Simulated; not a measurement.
C2H4FNO can be A, `FC1NCO1`, or B, `O=CNCF`.

Program: an electronic-structure code. Geometries: PBE0-D4/def2-TZVP. ΔE: electronic, gas phase. CCSD(T)/CBS is the MP2 limit (def2-TZVPP, def2-QZVPP) plus CCSD(T) − MP2 in def2-TZVPP, frozen cores. Functionals use def2-TZVPP. Each species was taken in one conformer, which may not be the lowest.

A:

```xyz
9

F    -1.539    1.469   -0.123
C    -0.578    0.593   -0.512
N     0.574    0.582    0.341
C     0.301   -0.840    0.540
O    -0.922   -0.725   -0.192
H    -0.427    0.767   -1.585
H     1.450    0.816   -0.104
H     1.005   -1.526    0.054
H     0.136   -1.136    1.580
```

B:

Z-matrix (Å, degrees):
```
C
F 1 1.384
N 1 1.414 2 111.2
H 1 1.089 2 108.1 3 119.0
H 1 1.091 2 107.0 3 -120.7
C 3 1.365 1 122.5 2 94.4
H 3 1.006 1 118.9 2 -75.0
O 6 1.203 3 125.0 1 6.0
H 6 1.105 3 112.0 1 -175.3
```

Problem. Which is lower in electronic energy at CCSD(T)/CBS, and by how much? (Best estimate.)

Solution. The calculation gave: B, by 28.7 kcal/mol.

Problem. Give E(B) − E(A) in kcal/mol with r2SCAN-D4, CCSD(T)/def2-TZVPP, B2PLYP, PBE-D4, CCSD/def2-TZVPP, BLYP-D4, HF/def2-TZVPP. (Best estimate.)

Solution. The program gave: r2SCAN-D4 -30.9, CCSD(T)/def2-TZVPP -28.4, B2PLYP -32.3, PBE-D4 -30.4, CCSD/def2-TZVPP -28.0, BLYP-D4 -35.4, HF/def2-TZVPP -31.4. None reverses the order clearly.

Problem. Does the order hold for the free energy at 298.15 K (harmonic terms from PBE0-D4)? (Best estimate.)

Solution. Computed: Yes: G(B) − G(A) = -30.1 kcal/mol, for one conformer each.

Largest T1 diagnostic: 0.014.

In def2-TZVPP, CCSD(T) changes the Hartree–Fock value by +3.0 kcal/mol (the triples alone add −0.4 kcal/mol) and MP2 changes it by +1.8 kcal/mol. From PBE to PBE0 (25 % exact exchange), in def2-TZVPP and without D4, E(B) − E(A) moves by +2.4 kcal/mol.

Wall-clock times of runs on species here (9 atoms): BLYP-D4/def2-TZVPP single point (2 runs), 1.9 to 2.7 s each; PBE-D4/def2-TZVPP single point (2 runs), 2.4 to 3.5 s each; r2SCAN-D4/def2-TZVPP single point (2 runs), 4 to 7.5 s each; MP2/def2-QZVPP single point (2 runs), 20 to 31 s each; PBE0-D4/def2-TZVP vibrational analysis (2 runs), 2 to 2.6 min each; CCSD(T)/def2-TZVPP single point (2 runs), 1.9 to 2.9 min each. They ran on 2 threads of AMD EPYC 7B13 or Arm Neoverse V1. The hosts were shared, and the program was a development build.
